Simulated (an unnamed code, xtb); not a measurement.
# C3H4O2: 4 structures ranked

4 gas-phase structures of C3H4O2, from a drawn sample of its isomers (lower ones may exist). Each was relaxed with GFN2-xTB; where two conformers were screened, the lower at r2SCAN-D4/def2-SVP is listed:

A. `O=CCC=O`, a singlet
B. `O=C1CCO1`, a singlet
C. `COC=C=O`, a singlet
D. `O=C[C@@H]1CO1`, a singlet

**Question.** Make a reasoned guess at their ranking by r2SCAN-D4/def2-SVP single-point energy.

**Answer.** Calculated order at r2SCAN-D4/def2-SVP: B (0.000), A (0.500), D (1.385), C (1.694) eV.

Energies above the lowest of each column, in eV; the last columns are at PBE-D3(BJ)/def2-SVP geometries:

```csv
structure,GFN2-xTB,HF/STO-3G,r2SCAN-D4/def2-SVP,PBE-D3(BJ)/def2-SVP,CCSD(T)/def2-SVP + ΔMP2/def2-TZVPP
B,0.000,0.000,0.000,0.000,0.000
A,1.034,1.237,0.500,0.497,0.383
D,1.165,1.544,1.385,1.358,1.272
C,1.329,2.057,1.694,1.637,1.628
```

Every level run on B puts it lowest or level with the lowest. Flexible structures stand in one conformer each, not always the lowest. The ΔMP2 step shifts differences by up to 0.156 eV, which makes them less sure. ΔMP2 is the change of the MP2 energy from the smaller to the larger basis.

Over these structures GFN2-xTB departs from r2SCAN-D4/def2-SVP by 0.280 eV on average once a common shift is removed. The r2SCAN-D4/def2-SVP energy: about 0.9 s on a shared host (unnamed code).

Hardware used for the timed runs behind this: 4 threads of Arm Neoverse V1. The machines were shared, and the unnamed code was a development build.
